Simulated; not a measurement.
# Ligand exchange: C5H12 + BH2Cl → C4H9Cl + BH2(CH3)

Gas-phase species: C5H12 (isopentane) `CCC(C)C`, singlet; BH2Cl `BCl`, singlet; C4H9Cl (2-chlorobutane) `CCC(C)Cl`, singlet; BH2(CH3), singlet. The partners trade CH3 for Cl: C–CH3 and B–Cl bonds give way to C–Cl and B–CH3.

Shapes, held fixed at every level: PBE0-D4/def2-TZVP. Flexible molecules stand in one conformer, not always the lowest. Programs: an electronic-structure code. Electronic energies: no zero-point or thermal term.

```json
{"level": "HF/def2-TZVPP", "kind": "Hartree–Fock", "ΔE (kJ/mol)": "+95.4", "less CCSD(T)/CBS estimate": "-1.8"}
{"level": "PBE-D4/def2-TZVPP", "kind": "GGA", "ΔE (kJ/mol)": "+92.7", "less CCSD(T)/CBS estimate": "-4.5"}
{"level": "r2SCAN-D4/def2-TZVPP", "kind": "meta-GGA", "ΔE (kJ/mol)": "+93.6", "less CCSD(T)/CBS estimate": "-3.6"}
{"level": "B3LYP-D4/def2-TZVPP", "kind": "global hybrid", "ΔE (kJ/mol)": "+92.8", "less CCSD(T)/CBS estimate": "-4.4"}
{"level": "BHLYP-D4/def2-TZVPP", "kind": "global hybrid", "ΔE (kJ/mol)": "+94.8", "less CCSD(T)/CBS estimate": "-2.4"}
{"level": "MP2/def2-TZVPP", "kind": "perturbation theory", "ΔE (kJ/mol)": "+102.7", "less CCSD(T)/CBS estimate": "+5.5"}
{"level": "CCSD(T)/def2-SVP", "kind": "coupled cluster or CI", "ΔE (kJ/mol)": "+117.9", "less CCSD(T)/CBS estimate": "+20.7"}
{"level": "CCSD(T)/CBS estimate", "kind": "coupled cluster or CI", "ΔE (kJ/mol)": "+97.2", "less CCSD(T)/CBS estimate": "0.0"}
```

The highest level, CCSD(T)/CBS estimate, gives ΔE = +97.2 kJ/mol; the levels span +92.7 to +117.9. The column of differences is taken from that level and isn't an error. No measured value is set beside it here. The CBS estimate extrapolates MP2 from def2-TZVPP and def2-QZVPP and adds CCSD(T) − MP2 in the triple-zeta set, cores frozen.

Run times: 31 timed runs behind this (inputs of 4 to 17 atoms) took 0.25 s to 4.3 min of wall time each (median 5.5 s), on 2 to 4 threads of AMD EPYC 7R13 or Arm Neoverse V2 (where recorded), plus one NVIDIA H100 GPU for 8 of the runs. Some hosts and some GPUs were shared, so the times are rough. The program was a development build.
